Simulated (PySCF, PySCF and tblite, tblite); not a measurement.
# C₄H₉N: a path driven as ring inversion, and NMR exchange

How fast is ring inversion in C₄H₉N (`C1CCNC1`), and when do the exchanging lines merge?

Computed with tblite 0.8.0 (tight binding) and PySCF 2.14.0 (DFT, with response routines of our own); each step states its level. Atoms count from 0 throughout.

## (1) The starting structure

14 atoms, charge 0, multiplicity 1; geometry from: force field or distance geometry start.

Bonds of the start (Å): C0–C1 1.51, C0–C4 1.52, C0–H5 1.10, C0–H6 1.10, C1–C2 1.52, C1–H7 1.09, C1–H8 1.11, C2–H10 1.08, C2–H9 1.09, C2–N3 1.47, C4–H12 1.10, C4–H13 1.09, N3–C4 1.46, N3–H11 1.03.

## (2) GFN2-xTB relaxation, start minimum

Job settings and geometry (Å):

```
{"job": {"xc": "GFN2-xTB", "basis": "xTB", "kind": "relax"}, "charge": 0, "multiplicity": 1}
C     -1.003700    -0.524800    -0.164600
C      0.406800    -1.056800    -0.173500
C      1.307900     0.162500    -0.045100
N      0.446700     1.189700     0.568600
C     -0.864500     0.983500    -0.041000
H     -1.566700    -0.926000     0.692100
H     -1.553200    -0.800700    -1.076000
H      0.636700    -1.626700    -1.068000
H      0.560900    -1.730800     0.695900
H      1.611300     0.508900    -1.035600
H      2.195400    -0.029900     0.541500
H      0.361400     0.961600     1.573000
H     -0.877900     1.454000    -1.029900
H     -1.661700     1.435000     0.540600
```

The run is started by

```
OMP_NUM_THREADS=1 python ens_run.py task.json out
```

This one command runs the whole study; its stages follow in the order run.

Output:

```text
step      E/eV     max force
  0    -437.25655    1.456
  1    -437.30405    0.236
  2    -437.31078    0.193
  3    -437.32234    0.227
  4    -437.32643    0.192
  5    -437.33060    0.154
  6    -437.33243    0.106
  7    -437.33339    0.068
  8    -437.33382    0.053
  9    -437.33421    0.067
 10    -437.33464    0.065
 11    -437.33504    0.059
 12    -437.33531    0.043
 13    -437.33548    0.034
 14    -437.33560    0.030
 15    -437.33566    0.016
 16    -437.33568    0.011
 17    -437.33569    0.006
 18    -437.33569    0.005
 19    -437.33570    0.004
 20    -437.33570    0.003
```

The energy fell by 0.079 eV, and the atoms moved 0.04 Å (root mean square).

## (3) Relaxed scan, ring torsion 3 driven

Job settings and geometry (Å):

```
{"job": {"xc": "GFN2-xTB", "basis": "xTB", "coordinate": [["t", [2, 3, 4, 0], 1.0]], "kind": "drive"}, "charge": 0, "multiplicity": 1}
C     -1.030546    -0.549372    -0.170358
C      0.408791    -1.093968    -0.169482
C      1.285926     0.170929    -0.035778
N      0.451624     1.193165     0.574748
C     -0.850978     0.979274    -0.034587
H     -1.594535    -0.942236     0.676173
H     -1.567249    -0.805392    -1.081690
H      0.641974    -1.643246    -1.079408
H      0.571111    -1.759852     0.678650
H      1.572846     0.532964    -1.027640
H      2.190550     0.004953     0.547965
H      0.385959     1.017789     1.574475
H     -0.827625     1.441966    -1.025802
H     -1.638525     1.452553     0.550568
```

Output:

```text
point  coordinate     E/eV
  0     23.100     -437.31777
  1      7.900     -437.29011
  2     -7.500     -437.27103
  3    -22.800     -437.26775
  4    -38.100     -437.27185
```

The highest point is number 3, 1.2 kcal/mol above the first.

## (4) Nudged elastic band, leg 1

Changed since step 3:

```diff
@@ -1,2 +1,2 @@
-{"job": {"xc": "GFN2-xTB", "basis": "xTB", "coordinate": [["t", [2, 3, 4, 0], 1.0]], "kind": "drive"}, "charge": 0, "multiplicity": 1}
+{"job": {"xc": "GFN2-xTB", "basis": "xTB", "kind": "neb"}, "charge": 0, "multiplicity": 1}
 C     -1.030546    -0.549372    -0.170358
```

Output:

```text
image   E - E0 / eV
  0       0.0000
  1       0.0129
  2       0.0430
  3       0.0663
  4       0.0675
  5       0.0622
  6       0.0601
```

The highest point is number 4, 1.6 kcal/mol above the first.

## (5) Saddle search, leg 1

Job settings and geometry (Å):

```
{"job": {"xc": "GFN2-xTB", "basis": "xTB", "kind": "saddle"}, "charge": 0, "multiplicity": 1}
C     -1.002524    -0.492655    -0.453508
C      0.318942    -1.133614    -0.033695
C      1.290599     0.055280    -0.044517
N      0.454589     1.256673     0.025890
C     -0.923461     0.852096     0.258212
H     -1.878596    -1.075307    -0.173228
H     -1.008585    -0.326681    -1.529401
H      0.634446    -1.934331    -0.700065
H      0.227764    -1.534664     0.978098
H      1.857028     0.091841    -0.982273
H      2.012313    -0.007417     0.776829
H      0.780739     1.924313     0.712731
H     -1.597917     1.602295    -0.160685
H     -1.165337     0.722171     1.325614
```

Output:

```text
step      E/eV     max force
  0    -437.26816   0.0539
  1    -437.26950   0.0694
  2    -437.26891   0.0804
  3    -437.26854   0.0855
  4    -437.26824   0.0748
  5    -437.26811   0.1153
  6    -437.26842   0.0345
  7    -437.26838   0.0022
lowest wavenumbers (cm-1): -64.1 238.7 570.1 610.1 779.8 862.5
```

Point group C1; 1 imaginary mode, 64i cm⁻¹, carried by N3, H11, C2, C4. Steps downhill from it reached both ends.

## (6) DFT refinement, start: PBE0-D3(BJ)/def2-SVP

Job settings and geometry (Å):

```
{"job": {"xc": "PBE0", "basis": "def2-SVP", "kind": "refine"}, "charge": 0, "multiplicity": 1}
C     -1.030546    -0.549372    -0.170358
C      0.408791    -1.093968    -0.169482
C      1.285926     0.170929    -0.035778
N      0.451624     1.193165     0.574748
C     -0.850978     0.979274    -0.034587
H     -1.594535    -0.942236     0.676173
H     -1.567249    -0.805392    -1.081690
H      0.641974    -1.643246    -1.079408
H      0.571111    -1.759852     0.678650
H      1.572846     0.532964    -1.027640
H      2.190550     0.004953     0.547965
H      0.385959     1.017789     1.574475
H     -0.827625     1.441966    -1.025802
H     -1.638525     1.452553     0.550568
```

Output:

```text
step      E/eV     max force
  0     -5773.81524   0.5623
  1     -5773.83937   0.1399
  2     -5773.83990   0.0066
```

Run time: 33 s. Hardware: 1 thread of Arm Neoverse N1, shared host; peak memory 0.56 GiB.

The energy fell by 0.025 eV, and the atoms moved 0.02 Å (root mean square).

DFT refinement, saddle of leg 1: PBE0-D3(BJ)/def2-SVP:

Job settings and geometry (Å):

```
{"job": {"xc": "PBE0", "basis": "def2-SVP", "kind": "refine"}, "charge": 0, "multiplicity": 1}
C     -0.986279    -0.498518    -0.447677
C      0.332998    -1.124960    -0.005613
C      1.290365     0.068120    -0.087151
N      0.479731     1.264066     0.150299
C     -0.927400     0.875325     0.218297
H     -1.858925    -1.070944    -0.139393
H     -0.998489    -0.386193    -1.531767
H      0.645632    -1.953964    -0.636988
H      0.253062    -1.479589     1.023940
H      1.711282     0.141176    -1.097576
H      2.120425    -0.014155     0.618274
H      0.765090     1.756544     0.986823
H     -1.535161     1.618886    -0.304882
H     -1.292332     0.804205     1.253414
```

Output:

```text
step      E/eV     max force
  0     -5773.79424   0.6457
  1     -5773.82379   0.1181
  2     -5773.82398   0.0544
  3     -5773.82300   0.1347
  4     -5773.82357   0.0212
  5     -5773.82279   0.1134
  6     -5773.82330   0.0231
  7     -5773.82307   0.0225
  8     -5773.82275   0.0244
  9     -5773.82251   0.0639
 10     -5773.82267   0.0205
 11     -5773.82257   0.0157
 12     -5773.82245   0.0476
 13     -5773.82251   0.0246
 14     -5773.82247   0.0290
 15     -5773.82247   0.0224
 16     -5773.82248   0.0042
```

Wall time 3.1 min (1 thread of Arm Neoverse N1, shared host); peak memory 0.56 GiB.

Relaxing gained 0.028 eV and moved the atoms by 0.13 Å on average (rms).

**DFT refinement, end: PBE0-D3(BJ)/def2-SVP**

Job settings and geometry (Å):

```
{"job": {"xc": "PBE0", "basis": "def2-SVP", "kind": "refine"}, "charge": 0, "multiplicity": 1}
C     -1.055153    -0.547428    -0.280335
C      0.370474    -1.131322    -0.281266
C      1.260959     0.032640     0.171109
N      0.492432     1.202626    -0.209010
C     -0.872756     0.904078     0.179589
H     -1.722805    -1.092775     0.384509
H     -1.476295    -0.573059    -1.283621
H      0.649553    -1.450007    -1.283813
H      0.465524    -1.985104     0.387467
H      2.230145     0.043019    -0.330124
H      1.432117    -0.026668     1.260261
H      0.841941     2.053807     0.217744
H     -1.560896     1.593543    -0.312111
H     -1.027869     0.974528     1.270471
```

Output:

```text
step      E/eV     max force
  0     -5773.82582   0.4610
  1     -5773.84741   0.1436
  2     -5773.84767   0.0723
  3     -5773.84696   0.1457
  4     -5773.84827   0.0398
  5     -5773.84834   0.0216
  6     -5773.84835   0.0064
```

It took 77 s on 1 thread of Arm Neoverse N1, shared host; peak memory 0.55 GiB.

Relaxing gained 0.023 eV and moved the atoms by 0.02 Å on average (rms).

## (7) Shieldings, start: PBE0/pcSseg-1

Job settings and geometry (Å):

```
{"job": {"kind": "nmr", "xc": "PBE0", "basis": "pcSseg-1", "pop": false}, "charge": 0, "multiplicity": 1}
C     -1.031769    -0.545473    -0.173639
C      0.412293    -1.091691    -0.174504
C      1.288098     0.172277    -0.030133
N      0.453630     1.199335     0.572013
C     -0.851588     0.981674    -0.030212
H     -1.602237    -0.950206     0.677024
H     -1.588325    -0.813096    -1.084599
H      0.651773    -1.659297    -1.086505
H      0.572641    -1.773945     0.674978
H      1.606287     0.522557    -1.028025
H      2.203617     0.010422     0.558056
H      0.387972     1.025948     1.574285
H     -0.858043     1.454236    -1.028443
H     -1.645028     1.466786     0.557538
```

Output:

```text
coarse grid: 10992 points
cycle   1  E = -212.2386952128  dE =  4.718e-01  |g| = 3.440e-01  |ddm| = 3.165e+00
cycle   2  E = -212.2332372946  dE =  5.458e-03  |g| = 3.926e-01  |ddm| = 7.209e-01
cycle   3  E = -212.2702370276  dE = -3.700e-02  |g| = 4.679e-02  |ddm| = 3.914e-01
cycle   4  E = -212.2706310286  dE = -3.940e-04  |g| = 1.176e-02  |ddm| = 4.028e-02
cycle   5  E = -212.2706505664  dE = -1.954e-05  |g| = 7.290e-03  |ddm| = 1.621e-02
cycle   6  E = -212.2706621870  dE = -1.162e-05  |g| = 4.716e-04  |ddm| = 6.000e-03
cycle   7  E = -212.2706622340  dE = -4.703e-08  |g| = 1.770e-04  |ddm| = 6.382e-04
final grid: 104176 points
cycle   8  E = -212.2994560672  dE = -2.868e-05  |g| = 7.615e-03  |ddm| = 2.531e-02
cycle   9  E = -212.2994484104  dE =  7.657e-06  |g| = 9.562e-03  |ddm| = 1.465e-02
cycle  10  E = -212.2994709954  dE = -2.258e-05  |g| = 3.245e-04  |ddm| = 8.013e-03
cycle  11  E = -212.2994710154  dE = -2.007e-08  |g| = 1.077e-04  |ddm| = 3.387e-04
cycle  12  E = -212.2994710171  dE = -1.678e-09  |g| = 5.934e-05  |ddm| = 1.216e-04
cycle  13  E = -212.2994710178  dE = -7.099e-10  |g| = 3.360e-06  |ddm| = 4.943e-05
converged SCF energy = -212.2994710178

GIAO shielding tensors (ppm)
atom      isotropic    diamagn.    paramagn.     s11        s22        s33       span
  0 C      157.377     248.283     -90.906    129.387    167.500    175.245     45.858
  1 C      157.392     248.285     -90.893    129.382    167.546    175.249     45.867
  2 C      133.423     245.206    -111.783     94.163    137.399    168.707     74.544
  3 N      202.570     319.307    -116.737    170.477    210.394    226.841     56.364
  4 C      133.418     245.209    -111.791     94.176    137.397    168.682     74.505
  5 H       30.014      30.455      -0.442     24.806     28.048     37.187     12.381
  6 H       29.726      29.969      -0.243     25.014     27.311     36.852     11.838
  7 H       29.726      29.970      -0.244     25.013     27.313     36.854     11.841
  8 H       30.012      30.455      -0.442     24.806     28.046     37.185     12.379
  9 H       28.899      29.395      -0.496     23.019     27.525     36.153     13.134
 10 H       28.330      29.207      -0.877     23.641     26.664     34.685     11.044
 11 H       31.162      32.916      -1.754     23.160     29.119     41.208     18.048
 12 H       28.900      29.396      -0.496     23.022     27.524     36.154     13.132
 13 H       28.330      29.207      -0.877     23.641     26.663     34.687     11.046
```

Wall time 16 s (1 thread of Arm Neoverse N1, shared host); peak memory 0.63 GiB.

Key values: HOMO -6.56 eV, LUMO 1.19 eV; dipole 1.29 D.

(Part 1 of 2 ends here.)
